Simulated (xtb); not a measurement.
xtb input:

```bash
xtb mol.xyz --gfn 2 --ohess tight --chrg -1 --uhf 0
```
mol.xyz:
```
8

C      1.10407447    -0.49164359    -0.01913425
C     -0.05169320     0.47559779    -0.01502791
O     -1.24361514    -0.32502175     0.02790373
H     -1.96711211     0.30682942     0.02922801
H      0.00660887     1.09290981     0.91117565
H     -0.02350173     1.08634697    -0.87216659
H      1.09778493    -1.10372205     0.88314712
H      1.11222076    -1.11082040    -0.89805090
```

Predict the final energy.

-10.97625 Eh (GFN2-xTB).

It need not be the lowest isomer of its formula. Whether it binds its extra electron was not tested at this geometry.
